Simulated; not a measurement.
Compare A (`SC1CO1`) with its isomer B (`CSC=O`).

Gas-phase electronic energies from the program, PBE0-D4/def2-TZVP geometries. CCSD(T)/CBS adds triple-zeta CCSD(T) − MP2 to the extrapolated MP2 energy (def2 sets, frozen cores). Functionals use def2-TZVPP. B3LYP here is the variant with VWN-RPA as its local correlation; programs differ in this. One conformer a species, not always the lowest.

(1) Which is lower in electronic energy at CCSD(T)/CBS, and by how much? (Best estimate.)

(2) Give E(B) − E(A) in kJ/mol with PBE0-D4, B3LYP, BLYP-D4, CCSD(T)/def2-SVP, LDA (SPW92), HF/def2-TZVPP, B2PLYP. (Best estimate.)

(3) Does the order hold for the free energy at 298.15 K (harmonic terms from PBE0-D4)? (Best estimate.)

Largest T1 diagnostic: 0.016.

Results:

(1) Computed: B, by 129.6 kJ/mol.

(2) The program gave: PBE0-D4 -126.7, B3LYP -142.6, BLYP-D4 -152.8, CCSD(T)/def2-SVP -135.1, LDA (SPW92) -121.6, HF/def2-TZVPP -137.9, B2PLYP -140.5. None reverses the order clearly.

(3) The calculation gave: Yes: G(B) − G(A) = -131.6 kJ/mol, for one conformer each.

From BLYP to BHLYP (50 % exact exchange), in def2-TZVPP and without D4, E(B) − E(A) moves by +16.7 kJ/mol. At CCSD(T), def2-SVP lies −5.5 kJ/mol from the extrapolated value and def2-TZVPP +0.6 kJ/mol.

Wall times of runs on species here (8 atoms): BLYP-D4/def2-TZVPP single point (2 runs), 1.9 to 2 s each; PBE0-D4/def2-TZVPP single point (2 runs), 2.6 to 2.8 s each; PBE0-D4/def2-TZVP relaxation (2 runs), 27 to 33 s each; PBE0-D4/def2-TZVP vibrational analysis (2 runs), 93 to 99 s each. They ran on 2 threads of Arm Neoverse V1. The hosts were shared with other jobs. The program was a development build.
